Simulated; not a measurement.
**[S2]− at 6 levels**

Wanted: a comparison of 6 runs (UHF/STO-3G, U-revPBE/STO-3G, UBHLYP/STO-3G, UBLYP/STO-3G, UHSE06/STO-3G, UPBE/STO-3G) of [S2]−. 

Program for the calculation: unnamed code.

31 further runs of the same task are left out: 28 that didn't finish, 3 set aside as unsound or not needed.

### 1 The molecule

The species is [S2]− (2 atoms), meant as a doublet with charge -1. The S2–S1 distance was set to 4.944 Å, away from the relaxed value.

### 2 A single-point energy at UHF/STO-3G (run 1)

File run.yaml:

```yaml
crystal:
  periodic: [false, false, false]
  atoms:
    - {symbol: S, position_ang: [2.714180, -2.305623, -1.719988]}
    - {symbol: S, position_ang: [-0.678550, 0.576410, 0.430000]}
basis:
  gaussian: {orbitals: STO-3G}
total_charge: -1
magnetization: {spin_polarized: true, initial_magnetization: 1}
hamiltonian: {xc: hf}
accuracy: high
```

Command:

```sh
$ dft run run.yaml --threads 1 --pin off --max-ram 2610MiB --events-out events.jsonl --progress --plain --runs-dir runs
```

Log:

```text
Warning: RAYON_NUM_THREADS=1 ignored (pool sized by the plan → 1); use --threads N
Functional definition: HF
  name "HF"
  exchange = exact_x
  correlation = 0
262 factors; integrals over basis functions are off by at most 2.4e-9 eV
mean field evaluation 1: about -21385.7060 eV, gradient 1.6e0 eV
mean field evaluation 2: about -21385.7088 eV, gradient 1.6e0 eV
mean field evaluation 4: about -21385.7141 eV, gradient 2.0e-1 eV
mean field evaluation 8: about -21385.7146 eV, gradient 2.8e-8 eV
mean field evaluation 16: about -21387.1784 eV, gradient 1.5e0 eV
mean field evaluation 32: about -21387.4241 eV, gradient 2.4e-6 eV
mean field evaluation 64: about -21388.2975 eV, gradient 4.4e-8 eV
mean field evaluation 96: about -21388.2961 eV, gradient 7.1e-3 eV
mean field evaluation 128: about -21388.2975 eV, gradient 7.0e-4 eV
mean field evaluation 160: about -21388.2986 eV, gradient 7.6e-9 eV
mean field -21388.29859041 eV, -786.0054756881 hartree, gradient 7.6e-9 eV, S^2 1.750000; 9 other end points of the search recorded, 0 dependent functions left out
reference -21388.29859041 eV, -786.0054756881 hartree; 17, 16 occupied and 1, 2 virtual orbitals, 262 factors
Total energy: -21388.29859041 eV, -786.0054756881 hartree
```

Run time: 0.5 s. Hardware: 1 thread of Arm Neoverse V1, shared host.

### 3 The energy at U-revPBE/STO-3G (run 2)

Changes to run.yaml since step 2:

```diff
@@ -7,5 +7,5 @@
   gaussian: {orbitals: STO-3G}
+hamiltonian: {xc: {name: revPBE}}
 total_charge: -1
+accuracy: high
 magnetization: {spin_polarized: true, initial_magnetization: 1}
-hamiltonian: {xc: hf}
-accuracy: high
```

Command:

```sh
$ dft run run.yaml --threads 1 --pin off --max-ram 2610MiB --events-out events.jsonl --progress --plain --runs-dir runs
```

Log, shortened:

```text
Warning: RAYON_NUM_THREADS=1 ignored (pool sized by the plan → 1); use --threads N
Functional definition: revPBE
  name "revPBE"
[...]
262 factors; integrals over basis functions are off by at most 2.4e-9 eV
[...]
mean field -21416.97628388 eV, -787.0593614848 hartree, gradient 2.1e-9 eV, S^2 1.749888; 38 other end points of the search recorded, 0 dependent functions left out
reference -21416.97628597 eV, -787.0593615616 hartree; 17, 16 occupied and 1, 2 virtual orbitals, 262 factors
Total energy: -21416.97628597 eV, -787.0593615616 hartree
```

It took 48 s on 1 thread of Arm Neoverse V1, shared host; peak memory 0.1 GiB.

Run 3 isn't shown in full; the table further down has it.

### 4 The energy at UBLYP/STO-3G (run 4)

File in.yaml:

```yaml
crystal:
  periodic: [false, false, false]
  atoms:
    - {symbol: S, position_ang: [2.714180, -2.305623, -1.719988]}
    - {symbol: S, position_ang: [-0.678550, 0.576410, 0.430000]}
basis:
  gaussian: {orbitals: STO-3G}
total_charge: -1
magnetization: {spin_polarized: true, initial_magnetization: 1}
hamiltonian: {xc: {name: BLYP}}
accuracy: high
```

Command:

```sh
$ dft run in.yaml --threads 1 --pin off --max-ram 2610MiB --events-out events.jsonl --progress --plain --runs-dir runs
```

Log, shortened:

```text
Warning: RAYON_NUM_THREADS=1 ignored (pool sized by the plan → 1); use --threads N
Functional definition: BLYP
  name "BLYP"
[...]
262 factors; integrals over basis functions are off by at most 2.4e-9 eV
[...]
mean field -21418.74038542 eV, -787.1241910205 hartree, gradient 2.1e-8 eV, S^2 1.749864; 30 other end points of the search recorded, 0 dependent functions left out
reference -21418.74042487 eV, -787.1241924703 hartree; 17, 16 occupied and 1, 2 virtual orbitals, 262 factors
Total energy: -21418.74042487 eV, -787.1241924703 hartree
```

Run time: 27 s. Hardware: 1 thread of Arm Neoverse V1, shared host; peak memory 0.11 GiB.

Run 5 isn't shown in full; the table further down has it.

### 5 A single-point energy at UPBE/STO-3G (run 6)

File input.yaml:

```yaml
basis:
  gaussian:
    orbitals: STO-3G
crystal:
  periodic: [false, false, false]
  atoms:
    - {symbol: S, position_ang: [2.714180, -2.305623, -1.719988]}
    - {symbol: S, position_ang: [-0.678550, 0.576410, 0.430000]}
total_charge: -1
magnetization:
  spin_polarized: true
  initial_magnetization: 1
hamiltonian:
  xc: pbe
accuracy: high
```

Command:

```sh
$ dft run input.yaml --threads 1 --pin off --max-ram 2610MiB --events-out events.jsonl --progress --plain --runs-dir runs
```

Log, shortened:

```text
Warning: RAYON_NUM_THREADS=1 ignored (pool sized by the plan → 1); use --threads N
Functional definition: PBE
  name "PBE"
[...]
262 factors; integrals over basis functions are off by at most 2.4e-9 eV
[...]
mean field -21410.75420303 eV, -786.8307042309 hartree, gradient 6.9e-10 eV, S^2 1.749882; 41 other end points of the search recorded, 0 dependent functions left out
reference -21410.75420471 eV, -786.8307042926 hartree; 17, 16 occupied and 1, 2 virtual orbitals, 262 factors
Total energy: -21410.75420471 eV, -786.8307042926 hartree
```

It took 59 s on 1 thread of Arm Neoverse V1, shared host; peak memory 0.1 GiB.

### 6 The series

```
run            level  energy (Eh)   ⟨S²⟩  wall time
  1       UHF/STO-3G  -786.005476  1.750      0.5 s
  2  U-revPBE/STO-3G  -787.059362  1.750       48 s
  3    UBHLYP/STO-3G  -787.218728  1.750       28 s
  4     UBLYP/STO-3G  -787.124192  1.750       27 s
  5    UHSE06/STO-3G  -786.930599  1.750       26 s
  6      UPBE/STO-3G  -786.830704  1.750       59 s
```

### 7 Results

| quantity | value |
| --- | --- |
| run 6: total energy | -786.83070 Eh |
| run 6: ⟨S²⟩ | 1.750 |

**Reading.** Totals of different functionals can't be ranked against each other. In runs 1, 2, 3, 4, 5, 6 the basis is minimal, so the values are rough. Spin contamination of the reference: run 1 ⟨S²⟩ = 1.75, run 5 ⟨S²⟩ = 1.75, run 2 ⟨S²⟩ = 1.75, run 6 ⟨S²⟩ = 1.75, run 4 ⟨S²⟩ = 1.75, run 3 ⟨S²⟩ = 1.75. Where it is this large, the reference is a mixture of spin states, and values that rest on it are in doubt. All runs together took 3.2 min, the longest 59 s.
